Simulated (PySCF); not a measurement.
**Simulated absorption spectrum**

Compound: C₃H₄F₂S.
Geometry (PBE0-D3(BJ)/def2-SVP, Å), atoms numbered from 1 in this order:
```
atom  x, y, z in Å
F1    -1.8988    0.3137   -1.1688
C2    -1.1576    0.2494   -0.0331
C3     0.3169    0.5862   -0.2357
C4     0.8875   -0.6958    0.3632
F5     1.7275   -1.3654   -0.4675
S6    -0.7726   -1.4448    0.5450
H7    -1.6787    0.8351    0.7399
H8     0.6635    1.5270    0.2168
H9     0.5336    0.6012   -1.3133
H10    1.3951   -0.5854    1.3339
```

Computed with TDDFT B3LYP/def2-SVPD, vertical, gas phase, core orbitals frozen in the response (PySCF 2.14.0, density-fitted response routines).

Broadening: Gaussians 0.4 eV wide at half height, area fixed by f = 4.319×10⁻⁹ ∫ε dν̃. The width is an assumption, not a result. The curve ends short of the highest state used, and states not computed would add to its high-energy end.

```tsv
λ (nm)	ε (L mol⁻¹ cm⁻¹)
164.3	4169
168.2	2038
172.2	853
176.1	1224
180.1	2925
184.0	4598
188.0	4580
191.9	2874
195.9	1102
199.8	274
203.8	42
207.7	5
211.7	0
215.6	0
219.6	0
223.5	1
227.5	5
231.4	16
235.4	37
239.3	63
243.3	83
247.2	85
251.2	70
255.1	47
259.1	26
263.0	13
267.0	5
270.9	2
274.9	1
278.8	0
```

Q: Locate the maxima and give the states behind the curve.

A: 246 nm (5.05 eV), ε about 86, made up of S1 (100%); 186 nm (6.67 eV), ε about 4900, made up of S2 (54%) and S3 (43%) (ε in L mol⁻¹ cm⁻¹; maxima over ε = 5, shares over 10%). At its high-energy end, 7.55 eV, the curve is still rising (ε about 4200, from S5, S6 and S7). The states used: S1 5.05 eV (f 0.0013); S2 6.58 eV (f 0.045); S3 6.76 eV (f 0.036); S4 6.96 eV (f 0.0070); S5 7.40 eV (f 0.013); S6 7.58 eV (f 0.019); S7 7.69 eV (f 0.045); S8 7.74 eV (f 0.0007); S9 7.92 eV (f 0.026); S10 8.15 eV (f 0.0019).

Q: On this curve, what absorbance would a 10⁻⁵ mol/L sample give at 266 nm over a 1 cm path?

A: 266 nm is 4.661 eV, where ε is about 6.5 L mol⁻¹ cm⁻¹, so A = ε c l ≈ 6.5e-05 (Beer–Lambert, with the gas-phase spectrum and the assumed width).

Q: Coming from long wavelengths, where does ε first pass 100 L mol⁻¹ cm⁻¹?

A: At about 202 nm (6.14 eV), 1.09 eV above S1.

Q: What would ε be at 6.67 eV, the highest of these maxima, with half the width (0.2 eV)?

A: About 6280 L mol⁻¹ cm⁻¹ against 4870, a factor of about 1.3; a lone state at its own centre would give exactly 2.

The vertical ionisation energy (ΔSCF) is 9.86 eV, 1.71 eV above S10.

Time and hardware: the TDDFT B3LYP/def2-SVPD run behind this (10 atoms in its input) took 33 s (wall time) on one thread (processor not recorded).
